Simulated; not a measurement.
What each rung costs, and what it gives

Saddle point of C3H7N, closed shell (C₃H₇N (CC(C)=N) → C₃H₇N (C=C(C)N); bonds formed: H1–N5; bonds broken: H1–C2), PBE0-D4/def2-TZVP structure:

```xyz
11
angstrom
H 0.9788 -1.5536 0.1311
C 1.3286 -0.1231 0.5213
C 0.0173 -0.1675 -0.0560
C -0.8895 0.9545 -0.4120
N -0.2345 -1.4371 -0.2685
H 1.3141 -0.4167 1.5711
H 1.9881 0.7216 0.3324
H -1.7527 0.6363 -0.9975
H -1.2264 1.4688 0.4915
H -0.3248 1.6885 -0.9935
H -1.1991 -1.7717 -0.3199
```

Barriers are electronic and count from the start structure reached by relaxing down the imaginary mode.

Basis: as named in each row; cores frozen in the correlated methods. B3LYP uses VWN-RPA correlation. Extrapolation: Hartree–Fock as exp(−7.88 √X), correlation as X^−2.97.

Times are rough, for one single point on 4 threads of a shared host (Oxide Virtual Turin-like).

The estimate by CCSD(T) at an estimated basis limit (MP2 extrapolated from triple and quadruple zeta, plus CCSD(T) − MP2 in triple zeta) is 67.30 kcal/mol.

| method | basis | time (s) | barrier (kcal/mol) | method less estimate |
| --- | --- | --- | --- | --- |
| HF | STO-3G | under 1 | 108.10 | 40.80 |
| PBE-D4 | STO-3G | under 1 | 70.05 | 2.75 |
| SPW92 | def2-SVP | under 1 | 51.05 | -16.25 |
| B3LYP-D4 | 6-31G | under 1 | 66.23 | -1.07 |
| PBE-D4 | def2-SVP | under 1 | 56.65 | -10.65 |
| PBE0-D4 | def2-SVP | under 1 | 62.24 | -5.07 |
| SPW92 | def2-TZVPP | 1 | 52.62 | -14.68 |
| B3LYP-D4 | def2-TZVPP | 2 | 65.34 | -1.96 |
| PBE0-D4 | def2-TZVPP | 2 | 63.19 | -4.11 |
| PBE-D4 | def2-TZVPP | 2 | 58.09 | -9.22 |
| BLYP-D4 | def2-TZVPP | 2 | 61.56 | -5.74 |
| BHLYP-D4 | def2-TZVPP | 2 | 71.45 | 4.15 |
| wB97M-V | def2-SVP | 2 | 64.34 | -2.96 |
| r2SCAN0-D4 | def2-TZVPP | 2 | 65.71 | -1.59 |
| CAM-B3LYP-D4 | def2-TZVPP | 2 | 66.89 | -0.41 |
| r2SCAN-D4 | def2-TZVPP | 2 | 62.40 | -4.90 |
| RPA on PBE | def2-TZVPP | 3 | 67.66 | 0.36 |
| wB97M-V | def2-TZVPP | 3 | 65.97 | -1.33 |
| B2PLYP | def2-TZVPP | 3 | 66.35 | -0.95 |
| PBE-QIDH | def2-TZVPP | 4 | 66.52 | -0.78 |
| CCSD(T) | def2-SVP | 4 | 69.86 | 2.56 |
| wB97X-V | def2-TZVPP | 4 | 67.75 | 0.45 |
| B97M-V | def2-TZVPP | 4 | 65.94 | -1.36 |
| MP2 | def2-QZVPP | 15 | 65.52 | -1.78 |
| CCSD(T) | def2-TZVPP | 43 | 68.04 | 0.73 |

All methods are single points on the PBE0-D4 structures.

T1 diagnostic: at most 0.017.
